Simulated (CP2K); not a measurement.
# SiHF (SMILES F[SiH]): GFN2-xTB

What is the vertical ionisation energy of SiHF at GFN2-xTB? 

The calculation is run with CP2K 2026.2.

2 further runs of the same task are left out: 2 that didn't finish.

## (1) The molecule

SiHF: 3 atoms, total charge 0, spin state singlet. As SMILES, `F[SiH]`. Geometry: relaxed at PBE0-D4/def2-TZVP.

Bond lengths: F1–Si2 1.612 Å, Si2–H3 1.541 Å. Angles: F1–Si2–H3 96.3°.

## (2) A single-point energy at GFN2-xTB

Contents of job.inp:

```
&GLOBAL
   PROJECT_NAME job
   RUN_TYPE ENERGY
   PRINT_LEVEL MEDIUM
&END GLOBAL
&FORCE_EVAL
   METHOD Quickstep
   &DFT
      CHARGE 0
      MULTIPLICITY 1
      &QS
         METHOD XTB
         EPS_DEFAULT 1.0E-10
         &XTB
            GFN_TYPE TBLITE
            &TBLITE
               METHOD GFN2
            &END TBLITE
            CHECK_ATOMIC_CHARGES F
         &END XTB
      &END QS
      &POISSON
         PERIODIC NONE
         POISSON_SOLVER ANALYTIC
      &END POISSON
      &SCF
         SCF_GUESS ATOMIC
         EPS_SCF 1.0E-06
         MAX_SCF 150
         ADDED_MOS 4
         &DIAGONALIZATION
            ALGORITHM STANDARD
         &END DIAGONALIZATION
         &MIXING
            METHOD DIRECT_P_MIXING
            ALPHA 0.4
         &END MIXING
         &SMEAR ON
            METHOD FERMI_DIRAC
            ELECTRONIC_TEMPERATURE [K] 300
         &END SMEAR
      &END SCF
      &PRINT
         &MOMENTS
            PERIODIC F
            REFERENCE COM
            MAX_MOMENT 1
         &END MOMENTS
         &MO ON
            ENERGIES T
            OCCUPATION_NUMBERS T
            NDIGITS 6
            &EACH
               QS_SCF 0
            &END EACH
            ADD_LAST NUMERIC
         &END MO
         &HIRSHFELD OFF
         &END HIRSHFELD
      &END PRINT
   &END DFT
   &SUBSYS
      &CELL
         ABC [angstrom] 14 13.3 13
         PERIODIC NONE
      &END CELL
      &COORD
         F     -1.090200     0.024400    -0.602300
         Si     0.186800     0.629400     0.173800
         H      0.892400    -0.718600     0.415300
      &END COORD
      &TOPOLOGY
         &CENTER_COORDINATES
         &END CENTER_COORDINATES
      &END TOPOLOGY
   &END SUBSYS
&END FORCE_EVAL
```

Command:

```console
$ OMP_NUM_THREADS=1 cp2k.psmp -i job.inp > job.out 2>&1
```

Log:

```text
CP2K| version string:                                       CP2K version 2026.2
[...]
 GLOBAL| Method name                                                        CP2K
[...]
 GLOBAL| Run type                                                         ENERGY
[...]
                             - Atoms:                                          3
[...]
                             - Spherical basis functions:                     14
[...]
 Number of electrons:                                                         12
[...]
  *** SCF run converged in    12 steps ***
[...]
  Fermi energy:                                                -0.27847652969589
[...]
 TB_DIPOLE| Moment [Debye]          1.36064332       1.60270647       0.93362066
 TB_DIPOLE| Derivative [a.u.]       0.00000000       0.00000000       0.00000000
[...]
 ENERGY| Total FORCE_EVAL ( QS ) energy [hartree]             -6.969784666418303
[...]
```

It took 1.4 s on 1 thread of Intel Xeon at 2.70GHz, shared host; peak memory 0.19 GiB.

## (3) The doublet cation at the same level

Contents of mol.inp:

```
&GLOBAL
  PROJECT mol
  RUN_TYPE ENERGY
  PRINT_LEVEL MEDIUM
&END GLOBAL
&FORCE_EVAL
  METHOD QUICKSTEP
  &DFT
    CHARGE 1
    MULTIPLICITY 2
    SPIN_POLARIZED T
    &QS
      METHOD XTB
      EPS_DEFAULT 1.0E-10
      &XTB
        GFN_TYPE TBLITE
        &TBLITE
          METHOD GFN2
        &END TBLITE
        CHECK_ATOMIC_CHARGES F
      &END XTB
    &END QS
    &POISSON
      PERIODIC NONE
      POISSON_SOLVER ANALYTIC
    &END POISSON
    &SCF
      SCF_GUESS ATOMIC
      EPS_SCF 1.0E-06
      MAX_SCF 150
      ADDED_MOS 4
      &DIAGONALIZATION
        ALGORITHM STANDARD
      &END DIAGONALIZATION
      &MIXING
        METHOD DIRECT_P_MIXING
        ALPHA 0.4
      &END MIXING
      &SMEAR ON
        METHOD FERMI_DIRAC
        ELECTRONIC_TEMPERATURE [K] 300
        FIXED_MAGNETIC_MOMENT 1.0
      &END SMEAR
    &END SCF
    &PRINT
      &MOMENTS
        PERIODIC F
        REFERENCE COM
        MAX_MOMENT 1
      &END MOMENTS
      &MO ON
        ENERGIES T
        OCCUPATION_NUMBERS T
        NDIGITS 6
        &EACH
          QS_SCF 0
        &END EACH
        ADD_LAST NUMERIC
      &END MO
      &HIRSHFELD OFF
      &END HIRSHFELD
    &END PRINT
  &END DFT
  &SUBSYS
    &CELL
      ABC 14 13.3 13
      PERIODIC NONE
    &END CELL
    &COORD
      F     -1.090200     0.024400    -0.602300
      Si     0.186800     0.629400     0.173800
      H      0.892400    -0.718600     0.415300
    &END COORD
    &TOPOLOGY
      &CENTER_COORDINATES
      &END CENTER_COORDINATES
    &END TOPOLOGY
  &END SUBSYS
&END FORCE_EVAL
```

Command:

```console
$ OMP_NUM_THREADS=1 cp2k.psmp -i mol.inp -o mol.out
```

Log:

```text
CP2K| version string:                                       CP2K version 2026.2
[...]
 GLOBAL| Method name                                                        CP2K
[...]
 GLOBAL| Run type                                                         ENERGY
[...]
                             - Atoms:                                          3
[...]
                             - Spherical basis functions:                     14
[...]
 Number of electrons:                                                          6
[...]
  *** SCF run converged in    18 steps ***
[...]
  Fermi energy:                                                -0.66132063875932
[...]
 TB_DIPOLE| Moment [Debye]          3.53422792      -0.31159479       1.92678703
 TB_DIPOLE| Derivative [a.u.]       0.00000000       0.00000000       0.00000000
[...]
 ENERGY| Total FORCE_EVAL ( QS ) energy [hartree]             -6.473273032876495
[...]
```

Wall time 1.2 s (1 thread of Intel Xeon at 2.70GHz, shared host); peak memory 0.19 GiB.

## (4) Results

At GFN2-xTB:

```
                                               quantity         value
                             singlet SiHF: total energy   -6.96978 Eh
singlet SiHF: dipole moment (from atomic charges alone)        2.30 D
                              singlet SiHF: HOMO energy      -9.23 eV
                              singlet SiHF: LUMO energy      -6.66 eV
                            singlet SiHF: HOMO–LUMO gap       2.57 eV
                        singlet SiHF: dispersion energy  -2.13 kJ/mol
                           doublet cation: total energy   -6.47327 Eh
     doublet cation: HOMO energy (highest over α and β)     -18.50 eV
      doublet cation: LUMO energy (lowest over α and β)     -17.89 eV
                      doublet cation: dispersion energy  -1.21 kJ/mol
     vertical ionisation energy (to the doublet cation)     13.511 eV
```

**Reading.** Removing an electron at fixed nuclei costs 13.51 eV (1304 kJ/mol). xTB total energies overstate such differences by several eV unless an empirical shift is taken off; none is applied here. The dipole (singlet SiHF) comes from point charges on the atoms alone, without atomic dipoles, so it is partial.
